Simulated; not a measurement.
Reactions of C3H8FN, SMILES `CN(C)CF`.

Isolated molecules relaxed with PBE0-D4/def2-TZVP; ΔE leaves out vibrations. CBS: MP2 limit from def2 TZ/QZ plus the TZ coupled-cluster correction, frozen cores. This one scheme is used for every species. Functionals use def2-TZVPP. B3LYP here is the variant with VWN-RPA as its local correlation; programs differ in this. No spin–orbit coupling; open shells (•) take unrestricted orbitals. Each species was taken in one conformer, which may not be the lowest.

```json
{"reaction": "`CN(C)CF` → `CCNCF`", "r2SCAN-D4 (eV)": "-0.24", "RPA@PBE/def2-TZVPP (eV)": "-0.22", "B3LYP-D4 (eV)": "-0.23", "CCSD(T)/def2-SVP (eV)": "-0.21", "CCSD(T)/CBS(def2) (eV)": "-0.26"}
{"reaction": "`CN(C)CF` → `CC(C)(N)F`", "r2SCAN-D4 (eV)": "-0.76", "RPA@PBE/def2-TZVPP (eV)": "-0.64", "B3LYP-D4 (eV)": "-0.66", "CCSD(T)/def2-SVP (eV)": "-0.64", "CCSD(T)/CBS(def2) (eV)": "-0.76"}
{"reaction": "`CN(C)CF` → `[CH2]F`• + `C[N]C`•", "r2SCAN-D4 (eV)": "3.69", "RPA@PBE/def2-TZVPP (eV)": "3.92", "B3LYP-D4 (eV)": "3.79", "CCSD(T)/def2-SVP (eV)": "4.06", "CCSD(T)/CBS(def2) (eV)": "4.11"}
{"reaction": "`CN(C)CF` + H₂ → `CN(C)C` + H–F", "r2SCAN-D4 (eV)": "-0.58", "RPA@PBE/def2-TZVPP (eV)": "-0.65", "B3LYP-D4 (eV)": "-0.60", "CCSD(T)/def2-SVP (eV)": "-0.60", "CCSD(T)/CBS(def2) (eV)": "-0.75"}
```

Largest T1 diagnostic: 0.015, for `[CH2]F`•.

Wall times of runs on species here (2 to 13 atoms): PBE0-D4/def2-TZVPP single point (8 runs), 0.05 to 3.1 s each; PBE0-D4/def2-TZVP vibrational analysis (8 runs), 0.15 s to 2.6 min each. They ran on 2 to 4 threads of various AMD EPYC, Arm Neoverse and Intel Xeon processors (where recorded). Some hosts were shared with other jobs. The program was a development build.
